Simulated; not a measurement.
## Nudged elastic band run: AlBH$_{5}$Si

input.yaml

```yaml
crystal:
  periodic: [false, false, false]
  atoms:
    - { symbol: B, position_ang: [-1.01655, 1.294443, -1.084222] }
    - { symbol: Si, position_ang: [0.286513, 0.628056, 0.249188] }
    - { symbol: Al, position_ang: [0.731652, -1.68751, 0.823077] }
    - { symbol: H, position_ang: [-1.678383, 0.528548, -1.70093] }
    - { symbol: H, position_ang: [-1.146211, 2.456557, -1.277009] }
    - { symbol: H, position_ang: [1.08178, 1.66742, 0.979368] }
    - { symbol: H, position_ang: [-0.09403, -2.840376, 0.094046] }
    - { symbol: H, position_ang: [1.83522, -2.047139, 1.916482] }
magnetization:
  spin_polarized: true
  initial_magnetization: 1
basis:
  gaussian: { orbitals: "6-31G" }
hamiltonian:
  xc: { name: BHLYP }
neb:
  order_check: false
  images: 9
  f_tol: 0.05
  max_iterations: 54
  initial_path: idpp
  final_atoms:
    - { symbol: B, position_ang: [-1.01845047, 1.2940704, -1.08200827] }
    - { symbol: Si, position_ang: [0.29081579, 0.62824399, 0.2455881] }
    - { symbol: Al, position_ang: [0.73092512, -1.68704015, 0.82349113] }
    - { symbol: H, position_ang: [-1.147541, 2.45608562, -1.27604933] }
    - { symbol: H, position_ang: [-1.68482949, 0.52786677, -1.69361307] }
    - { symbol: H, position_ang: [1.09187734, 1.6678255, 0.9692527] }
    - { symbol: H, position_ang: [-0.08529104, -2.84005491, 0.08466755] }
    - { symbol: H, position_ang: [1.82248475, -2.04699822, 1.92867118] }
```

Run as:

```bash
$ dft run input.yaml --threads 1 --pin off --max-ram 2048MiB --backend cpu --events-out ev --progress --plain --runs-dir out
```

Output, in part (warnings, iteration lines, the closing report on the highest movable image, with atoms numbered from 0):

```
NEB end point (image 0): max|allowed force component| = 2.952e-3 eV/Å (the criterion of neb.relax_end_points is 1.000e-2)
NEB end point (image 10): max|allowed force component| = 2.416e-3 eV/Å (the criterion of neb.relax_end_points is 1.000e-2)
NEB iter   1: max|band force component| = 5.719e-1 eV/Å  barrier→ = 0.3238 eV  barrier← = 0.3238 eV  Δτ_max = 0.0725 Å  (281 SCF iters)
NEB iter   2: max|band force component| = 2.891e-1 eV/Å  barrier→ = 0.3032 eV  barrier← = 0.3032 eV  CI = image 5  Δτ_max = 0.0513 Å  (230 SCF iters)
NEB iter   3: max|band force component| = 1.104e-1 eV/Å  barrier→ = 0.2970 eV  barrier← = 0.2970 eV  CI = image 5  Δτ_max = 0.0369 Å  (230 SCF iters)
NEB iter   4: max|band force component| = 5.007e-2 eV/Å  barrier→ = 0.2951 eV  barrier← = 0.2952 eV  CI = image 5  Δτ_max = 0.0248 Å  (222 SCF iters)
NEB iter   5: max|band force component| = 3.490e-2 eV/Å  barrier→ = 0.2949 eV  barrier← = 0.2949 eV  CI = image 5  Δτ_max = 0.0000 Å  (454 SCF iters)
Total energy: -15227.19777210 eV, -559.5891967595 hartree
Atom 0 at    -0.713372     1.149724    -1.432052 Å, force    -0.001053     0.000477    -0.005143 eV/Å
Atom 1 at     0.533615     0.465834    -0.005147 Å, force    -0.023025    -0.008267     0.010704 eV/Å
Atom 2 at     0.296155    -1.494695     1.349790 Å, force     0.003987     0.003718    -0.005226 eV/Å
Atom 3 at    -0.556618     0.874175    -2.575836 Å, force     0.004435     0.000038     0.004273 eV/Å
Atom 4 at    -1.644077     1.831903    -1.152946 Å, force     0.002691     0.002644    -0.003182 eV/Å
Atom 5 at     1.644087     1.433862     0.269940 Å, force     0.008327    -0.001021     0.000306 eV/Å
Atom 6 at    -0.926848    -2.472639     1.055479 Å, force     0.000994    -0.000121     0.001730 eV/Å
Atom 7 at     1.367048    -1.788164     2.490772 Å, force     0.003643     0.002533    -0.003461 eV/Å
Dipole moment:    -0.054823     0.089925    -0.102848 e Å
```

The forces met the threshold. A vibrational analysis at the climbing image gives one clearly imaginary mode, 380i cm⁻¹: a first-order saddle point. Limits of this set-up: no polarisation functions.

Final band (atoms are numbered from 1 in the order of the input):

```csv
image,path coordinate (Å),energy (eV),dihedral H5–B1–Si2–Al3 (°)
0,0.00,0.000,180
1,0.43,0.017,160
2,0.85,0.069,139
3,1.28,0.153,120
4,1.71,0.249,102
5,2.14,0.295,85
6,2.56,0.246,72
7,2.98,0.147,56
8,3.40,0.064,37
9,3.83,0.015,18
10,4.25,0.000,0
```

Time of the run: 4.5 min on 1 thread of AMD EPYC (Zen 3), with other jobs on the host, peak memory 0.15 GiB.
